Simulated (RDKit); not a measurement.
**C2Cl2O (dichloroketene) at 3 levels**

Wanted: a comparison of 3 runs (MMFF94, UFF, extended Hückel) of C2Cl2O (dichloroketene). 

The calculation is run with RDKit 2026.09.1.

1 further run of the same task is left out (set aside as unsound or not needed).

## 1. Starting point

C2Cl2O: 5 atoms, total charge 0, spin state singlet. SMILES: `O=C=C(Cl)Cl`. Geometry: relaxed at GFN2-xTB.

Bond lengths: O1–C2 1.160 Å, C2–C3 1.301 Å, C3–Cl4 1.735 Å, C3–Cl5 1.736 Å. Angles: O1–C2–C3 179.7°, C2–C3–Cl4 120.7°, C2–C3–Cl5 121.0°, Cl4–C3–Cl5 118.3°.

## 2. The energy at MMFF94 (run 1)

mol.sdf

```

     RDKit          3D

  5  4  0  0  0  0  0  0  0  0999 V2000
    1.0342   -1.2354    1.2913 O   0  0  0  0  0  0  0  0  0  0  0  0
    0.4542   -0.5392    0.5672 C   0  0  0  0  0  0  0  0  0  0  0  0
   -0.1958    0.2370   -0.2506 C   0  0  0  0  0  0  0  0  0  0  0  0
   -1.6318   -0.3216   -1.0486 Cl  0  0  0  0  0  0  0  0  0  0  0  0
    0.3392    1.8592   -0.5592 Cl  0  0  0  0  0  0  0  0  0  0  0  0
  2  1  2  0
  3  2  2  0
  4  3  1  0
  5  3  1  0
M  END
$$$$
```

run.py

```python
# MMFF94 energy with RDKit
import json
import numpy as np
from rdkit import Chem
from rdkit.Chem import AllChem

m = Chem.MolFromMolFile("mol.sdf", removeHs=False)
symbols = [a.GetSymbol() for a in m.GetAtoms()]
start = m.GetConformer().GetPositions().copy()

props = AllChem.MMFFGetMoleculeProperties(m, mmffVariant="MMFF94")
ff = AllChem.MMFFGetMoleculeForceField(m, props)
e = ff.CalcEnergy()
g = np.array(ff.CalcGrad()).reshape(-1, 3)
print(f"MMFF94 energy {e:.5f} kcal/mol, gradient norm {np.linalg.norm(g):.4f} kcal/mol/angstrom")
print("atom  type  charge   gradient")
for i, a in enumerate(symbols):
    print(f"{a:<2}{i + 1:<3} {props.GetMMFFAtomType(i):4d} {props.GetMMFFPartialCharge(i):8.4f}  " + " ".join(f"{c:9.4f}" for c in g[i]))
names = ["Bond", "Angle", "StretchBend", "Oop", "Torsion", "VdW", "Ele"]
terms = []
for name in names:
    for other in names:
        getattr(props, f"SetMMFF{other}Term")(other == name)
    terms.append(AllChem.MMFFGetMoleculeForceField(m, props).CalcEnergy())
    print(f"{name:<12} {terms[-1]:11.5f} kcal/mol")
json.dump(dict(symbols=symbols, start=start.tolist(), energy=e, gradient=g.tolist(), charges_other=[props.GetMMFFPartialCharge(i) for i in range(len(symbols))], atom_types=[str(props.GetMMFFAtomType(i)) for i in range(len(symbols))], energy_term_names=names, energy_terms=terms), open("results.json", "w"))
```

On the command line:

```console
python run.py
```

Log:

```text
MMFF94 energy 10.80919 kcal/mol, gradient norm 67.9720 kcal/mol/angstrom
atom  type  charge   gradient
O 1      7  -0.4870   -19.3684   23.0131  -24.5032
C 2      4   0.4220    24.8443  -30.2385   32.0121
C 3      2   0.3450     6.7498   -7.7573    7.8324
Cl4     12  -0.1400   -10.2828    2.4558   -8.5222
Cl5     12  -0.1400    -1.9428   12.5269   -6.8191
Bond             0.41384 kcal/mol
Angle            1.27163 kcal/mol
StretchBend      0.22020 kcal/mol
Oop              0.00038 kcal/mol
Torsion          0.00000 kcal/mol
VdW             -0.23223 kcal/mol
Ele              9.13536 kcal/mol
```

Run time: 0.37 s. Hardware: 1 thread of Arm Neoverse N1, shared host.

## 3. The energy at UFF (run 2)

mol.xyz

```xyz
5

O      1.034180    -1.235420     1.291270
C      0.454170    -0.539230     0.567180
C     -0.195790     0.237040    -0.250610
Cl    -1.631810    -0.321600    -1.048650
Cl     0.339250     1.859210    -0.559190
```

run.py

```python
# UFF energy with RDKit
import json
import numpy as np
from rdkit import Chem
from rdkit.Chem import AllChem
from rdkit.Chem import rdDetermineBonds

mol = Chem.MolFromXYZFile("mol.xyz")
rdDetermineBonds.DetermineBonds(mol, charge=0)
print("perceived SMILES:", Chem.MolToSmiles(Chem.RemoveHs(mol)))
symbols = [a.GetSymbol() for a in mol.GetAtoms()]
start = mol.GetConformer().GetPositions().copy()

ff = AllChem.UFFGetMoleculeForceField(mol)
e = ff.CalcEnergy()
g = np.array(ff.CalcGrad()).reshape(-1, 3)
print(f"UFF energy {e:.5f} kcal/mol, gradient norm {np.linalg.norm(g):.4f} kcal/mol/angstrom")
json.dump(dict(symbols=symbols, start=start.tolist(), energy=e, gradient=g.tolist()), open("results.json", "w"))
```

On the command line:

```console
python run.py
```

Log:

```text
perceived SMILES: O=C=C(Cl)Cl
UFF energy 4.64985 kcal/mol, gradient norm 168.8368 kcal/mol/angstrom
```

Run time: 0.35 s. Hardware: 1 thread of Arm Neoverse N1, shared host.

## 4. The charge distribution at extended Hückel (run 3)

mol.xyz is that of step 3.

job.py

```python
# eht eht with RDKit
import json
import numpy as np
from rdkit import Chem
from rdkit.Chem import AllChem
from rdkit.Chem import rdDetermineBonds
from rdkit.Chem import rdEHTTools

m = Chem.MolFromXYZFile("mol.xyz")
symbols = [a.GetSymbol() for a in m.GetAtoms()]
start = m.GetConformer().GetPositions().copy()

ok, res = rdEHTTools.RunMol(m, keepOverlapAndHamiltonianMatrices=True)
if not ok:
    raise RuntimeError("the extended Hueckel run failed")
eps = np.array(res.GetOrbitalEnergies())
nel = res.numElectrons
homo = (nel + 1) // 2 - 1
print(f"{res.numOrbitals} orbitals, {nel} valence electrons, sum of one-electron energies {res.totalEnergy:.4f} eV")
for i in range(max(0, homo - 8), min(len(eps), homo + 4)):
    print(f"{i + 1:4d} {eps[i]:10.4f} eV", "(HOMO)" if i == homo else "(LUMO)" if i == homo + 1 else "")
q = np.array(res.GetAtomicCharges())
print("Mulliken charges:", " ".join(f"{a}{i + 1}={c:+.3f}" for i, (a, c) in enumerate(zip(symbols, q))))
op = res.GetReducedOverlapPopulationMatrix()
pairs = [(k, i, op[i * (i + 1) // 2 + k]) for i in range(len(symbols)) for k in range(i) if abs(op[i * (i + 1) // 2 + k]) > 0.1]
print("reduced overlap populations above 0.1")
for k, i, p in pairs:
    print(f"  {symbols[k]}{k + 1}-{symbols[i]}{i + 1} {p:7.3f}")
json.dump(dict(symbols=symbols, start=start.tolist(), energy=res.totalEnergy * 23.060548, homo=eps[homo], lumo=eps[homo + 1] if homo + 1 < len(eps) else None, orbital_energies=eps.round(4).tolist(), charges_mulliken=q.tolist(), bond_orders=[[k + 1, i + 1, round(p, 4)] for k, i, p in pairs], nel=nel), open("results.json", "w"))
```

On the command line:

```console
python job.py
```

Log:

```text
20 orbitals, 28 valence electrons, sum of one-electron energies -519.1132 eV
   6   -15.8561 eV
   7   -15.8006 eV
   8   -15.3729 eV
   9   -15.1969 eV
  10   -14.9534 eV
  11   -13.8750 eV
  12   -13.4224 eV
  13   -13.0395 eV
  14   -10.9543 eV (HOMO)
  15    -8.6079 eV (LUMO)
  16    -5.6846 eV
  17     8.8273 eV
Mulliken charges: O1=-0.893 C2=+0.706 C3=+0.375 Cl4=-0.093 Cl5=-0.095
reduced overlap populations above 0.1
  O1-C2   1.033
  C2-C3   1.368
  C3-Cl4   0.671
  C3-Cl5   0.672
  Cl4-Cl5  -0.127
```

Run time: 0.39 s. Hardware: 1 thread of Arm Neoverse N1, shared host.

Atomic charges (e):

| atom | Mulliken |
| --- | --- |
| O1 | -0.893 |
| C2 | +0.706 |
| C3 | +0.375 |
| Cl4 | -0.093 |
| Cl5 | -0.095 |

## 5. The series

| run | level | task | energy (Eh) | largest force (eV/Å) | wall time |
| --- | --- | --- | --- | --- | --- |
| 1 | MMFF94 | energy | 0.017226 | 2.193 | 0.37 s |
| 2 | UFF | energy | 0.007410 | 5.187 | 0.35 s |
| 3 | extended Hückel | properties | -19.077057 | – | 0.39 s |

## 6. What came out

```
                      quantity         value
run 3: sum of orbital energies  -19.07706 Eh
            run 3: HOMO energy     -10.95 eV
            run 3: LUMO energy      -8.61 eV
          run 3: HOMO–LUMO gap       2.35 eV
```

Force-field and semi-empirical energies have zeros of their own, so their totals don't compare. All runs together took 1.1 s, the longest 0.39 s.
